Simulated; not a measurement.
Results of PBEsol (plane waves, PAW) for HfBrN (Pmmn, No. 59).

Settings: plane-wave cutoff 500 eV, 12×10×6 k mesh (along the axes of the cell as run), Fermi–Dirac smearing 0.05 eV, scalar-relativistic PAW data made under PBE.

Computed at the level's own relaxed cell.

**Question.** Predict the equilibrium volume per atom and band gap.

**Answer.** 
* **equilibrium volume per atom**: 21.71 Å³/atom
* **band gap**: 2.01 eV (on the SCF k mesh)

Note: the cell has widely spaced layers and the level no dispersion term, so their spacing and the moduli can rest on weak binding.

Spin–orbit coupling is not included.

Computed values are for the static lattice.

Computing time: about 8 core-minutes (a rough figure).
